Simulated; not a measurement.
Calculated with an electronic-structure code (gas phase, PBE0-D4/def2-TZVP geometries, no zero-point term in ΔE). CBS: MP2 limit from def2 TZ/QZ plus the TZ coupled-cluster correction, frozen cores. This one scheme is used for every species. Functionals use def2-TZVPP. One conformer a species, not always the lowest.

`CC(N)=C(O)O` + H₂ → `CC=C(O)O` + NH₃  (hydrogenolysis of a C–N bond)

`CC(N)=C(O)O`:

Z-matrix (Å, degrees):
```
C
C 1 1.488
H 1 1.096 2 110.7
H 1 1.088 2 111.1 3 -120.1
H 1 1.094 2 110.4 3 118.5
N 2 1.402 1 115.7 3 -62.6
C 2 1.332 1 122.9 3 121.4
H 6 1.010 2 112.4 1 171.8
H 6 1.011 2 112.6 1 45.9
O 7 1.371 2 121.1 1 174.5
O 7 1.365 2 124.0 1 -4.7
H 10 0.964 7 107.9 2 133.6
H 11 0.965 7 108.7 2 119.8
```

H₂:

```xyz
2

H    -0.299    0.113    0.193
H     0.299   -0.113   -0.193
```

`CC=C(O)O`:

Cartesian coordinates in Å:
```
C -0.795 1.181 -0.535
C -0.160 0.416 0.578
C 0.524 -0.717 0.435
O 1.110 -1.349 1.467
O 0.747 -1.390 -0.720
H -1.889 1.120 -0.514
H -0.535 2.242 -0.484
H -0.476 0.843 -1.527
H -0.251 0.794 1.588
H 1.457 -2.185 1.142
H 0.267 -0.956 -1.431
```

NH₃:

Cartesian coordinates in Å:
```
N -0.209 0.175 -0.072
H 0.488 0.637 0.499
H -0.549 -0.618 0.458
H 0.269 -0.194 -0.885
```

| level | ΔE (kJ/mol) |
| --- | --- |
| r2SCAN-D4 | -79.7 |
| r2SCANh-D4 | -81.3 |
| r2SCAN0 | -85.2 |
| RPA@PBE/def2-TZVPP | -79.7 |
| HF/def2-SVP | -94.1 |
| SCS-MP2/def2-QZVPP | -83.9 |
| HF/CBS(def2) | -103.9 |
| CCSD/CBS(def2) | -87.2 |

**Question.** What does CCSD(T)/CBS give? (Estimate.)

**Answer.** The program gave: -82.5 kJ/mol. The listed levels differ from it by 2.8, 1.2, -2.7, 2.8, -11.6, -1.4, -21.4, -4.7 kJ/mol.

Largest T1 diagnostic among the species: 0.012.

At CCSD(T), def2-SVP lies +12.9 kJ/mol from the extrapolated value and def2-TZVPP +0.5 kJ/mol. From PBE to PBE0 (25 % exact exchange), in def2-TZVPP and without D4, ΔE moves by −5.4 kJ/mol.

CCSD(T)/CBS has its own doubt, a few kJ/mol and more with outer-core shells, so smaller differences from it don't rank the levels.

Wall times of runs on species here (2 to 13 atoms): PBE0-D4/def2-TZVPP single point (4 runs), 0.05 to 3.2 s each on 2 to 4 threads; CCSD(T)/def2-SVP single point (4 runs), 0.1 to 12 s each on 2 to 4 threads; r2SCAN-D4/def2-TZVPP single point (4 runs), 0.2 to 5.5 s each on 2 to 4 threads; PBE0-D4/def2-TZVP relaxation (4 runs), 0.15 to 53 s each on 2 to 4 threads; MP2/def2-QZVPP single point (2 runs), 20 to 32 s each on 4 threads; CCSD(T)/def2-TZVPP single point (4 runs), 0.1 s to 6.5 min each on 2 to 4 threads. They ran on various AMD EPYC and Arm Neoverse processors (where recorded). Some hosts were shared, and the program was a development build.
